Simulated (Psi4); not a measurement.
# AlH2F (SMILES [H][Al]([H])[F]) at B3LYP/may-cc-pVTZ (sweep point 7)

What is the vertical singlet–triplet gap of AlH2F at B3LYP/may-cc-pVTZ (sweep point 7)? 

Program for the calculation: Psi4 1.11.

## Step 1: The molecule

The species is AlH2F (4 atoms), meant as a singlet with charge 0. SMILES: `[H][Al]([H])[F]`. Geometry: a GFN2-xTB relaxation, a rough one for these elements and not checked as a minimum.

Bond lengths: Al1–F4 1.642 Å, Al1–H2 1.528 Å, Al1–H3 1.528 Å. Angles: H2–Al1–F4 119.2°, H3–Al1–F4 119.2°, H2–Al1–H3 121.7°.

## Step 2: A single-point energy at B3LYP/may-cc-pVTZ (sweep point 7)

calc.inp

```
memory 1.6 GB

molecule molecule1 {
  0 1
  Al     0.03703863     0.06175625     0.00177634
  H      2.92323624    -0.03376941     0.02660734
  H     -1.39648871     2.56779765    -0.03669848
  F     -1.56378616    -2.59578450     0.00831479
  units au
  symmetry c1
}

set basis may-cc-pVTZ
set puream true
set scf_type pk
set dft_radial_points 99
set dft_spherical_points 590

e = energy("b3lyp")
```

Command:

```
$ psi4 calc.inp calc.out -n 1
```

calc.out:

```text
[...]
  Running in c1 symmetry.
[...]
  Nuclear repulsion =   50.398213586904838
[...]
  Multiplicity = 1
[...]
  Nalpha       = 12
  Nbeta        = 12
[...]
    Number of basis functions: 100
[...]
   @RKS iter   1:  -343.50071693170554   -4.88898e-01   5.58336e-03 ADIIS/DIIS
[...]
   @RKS iter   7:  -343.60380582025152   -5.97233e-08   1.93158e-07 DIIS
[...]
    Orbital Energies [Eh]
    ---------------------
    Doubly Occupied:
       1A    -56.063998     2A    -24.653389     3A     -4.151934
       4A     -2.709744     5A     -2.703148     6A     -2.700731
       7A     -1.153725     8A     -0.477287     9A     -0.418999
      10A     -0.418632    11A     -0.391532    12A     -0.317707
[...]
  @RKS Final Energy:  -343.60380582025152
   => Energetics <=
    Nuclear Repulsion Energy =             50.3982135869048378
    One-Electron Energy =                -578.4122455791227821
    Two-Electron Energy =                 208.5694361628742399
    DFT Exchange-Correlation Energy =     -24.1592099909078115
    Empirical Dispersion Energy =           0.0000000000000000
    VV10 Nonlocal Energy =                  0.0000000000000000
    Total Energy =                       -343.6038058202515231
[...]
 Multipole Moments:
 ------------------------------------------------------------------------------------
     Multipole            Electronic (a.u.)      Nuclear  (a.u.)        Total (a.u.)
 ------------------------------------------------------------------------------------
 L = 1.  Multiply by 2.5417464519 to convert [e a0] to [Debye]
 Dipole X            :         -1.2577042            1.5211152            0.2634110
 Dipole Y            :         -2.0870034            2.5246823            0.4376789
 Dipole Z            :          0.0115691           -0.0100376            0.0015315
 Magnitude           :                                                    0.5108332
[...]
```

Wall time 20 s (1 thread of Intel Xeon Platinum 8375C at 2.90GHz (Ice Lake), shared host); peak memory 0.88 GiB.

## Step 3: The triplet at the same level

alfh2.dat

```
memory 1.6 GB

molecule geom {
  0 3
  Al     0.03703863     0.06175625     0.00177634
  H      2.92323624    -0.03376941     0.02660734
  H     -1.39648871     2.56779765    -0.03669848
  F     -1.56378616    -2.59578450     0.00831479
  units bohr
  symmetry c1
}

set {
  basis may-cc-pVTZ
  reference uks
  puream true
  scf_type pk
  dft_radial_points 99
  dft_spherical_points 590
  maxiter 150
}

result, w = energy("b3lyp", return_wfn=True)
print_variables()
```

Command:

```
$ psi4 -i alfh2.dat -o alfh2.out -n 1
```

alfh2.out:

```text
[...]
  Running in c1 symmetry.
[...]
  Nuclear repulsion =   50.398213586904838
[...]
  Multiplicity = 3
[...]
  Nalpha       = 13
  Nbeta        = 11
[...]
    Number of basis functions: 100
[...]
   @UKS iter   1:  -343.29801931445854   -2.86200e-01   5.60868e-03 DIIS/ADIIS
[...]
   @UKS iter  10:  -343.40189529282577   -2.47518e-08   2.98893e-07 DIIS
[...]
   @S^2 Observed:                2.007662466E+00
[...]
    Orbital Energies [Eh]
    ---------------------
    Alpha Occupied:
       1A    -56.079758     2A    -24.666725     3A     -4.169108
       4A     -2.724544     5A     -2.723249     6A     -2.720270
       7A     -1.166223     8A     -0.519895     9A     -0.450516
      10A     -0.449449    11A     -0.429228    12A     -0.412070
      13A     -0.137943
    Alpha Virtual:
      14A     -0.042062    15A     -0.011480    16A     -0.002536
      17A      0.007663    18A      0.016283    19A      0.037003
      20A      0.087132    21A      0.102821    22A      0.144329
      23A      0.150345    24A      0.154496    25A      0.180423
[...]
  @UKS Final Energy:  -343.40189529282577
   => Energetics <=
    Nuclear Repulsion Energy =             50.3982135869048378
    One-Electron Energy =                -577.8021571342790139
    Two-Electron Energy =                 208.0786313461470627
    DFT Exchange-Correlation Energy =     -24.0765830915985966
    Empirical Dispersion Energy =           0.0000000000000000
    VV10 Nonlocal Energy =                  0.0000000000000000
    Total Energy =                       -343.4018952928257136
[...]
 Multipole Moments:
 ------------------------------------------------------------------------------------
     Multipole            Electronic (a.u.)      Nuclear  (a.u.)        Total (a.u.)
 ------------------------------------------------------------------------------------
 L = 1.  Multiply by 2.5417464519 to convert [e a0] to [Debye]
 Dipole X            :         -1.1316767            1.5211152            0.3894386
 Dipole Y            :         -1.8789873            2.5246823            0.6456950
 Dipole Z            :          0.0023500           -0.0100376           -0.0076876
 Magnitude           :                                                    0.7540846
[...]
```

Run time: 29 s. Hardware: 1 thread of Intel Xeon Platinum 8375C at 2.90GHz (Ice Lake), shared host; peak memory 0.88 GiB.

## Step 4: Results

Level: B3LYP/may-cc-pVTZ (sweep point 7).

| quantity | value |
| --- | --- |
| singlet: total energy | -343.60381 Eh |
| singlet: dipole moment | 1.30 D |
| singlet: HOMO energy | -8.65 eV |
| singlet: LUMO energy | -1.65 eV |
| singlet: HOMO–LUMO gap | 6.99 eV |
| triplet: total energy | -343.40190 Eh |
| triplet: dipole moment | 1.92 D |
| triplet: HOMO energy (highest over α and β) | -3.75 eV |
| triplet: ⟨S²⟩ | 2.008 |
| vertical energy of the triplet above the singlet | 5.494 eV |

At this shape the triplet lies 5.49 eV (127 kcal/mol) above the singlet.
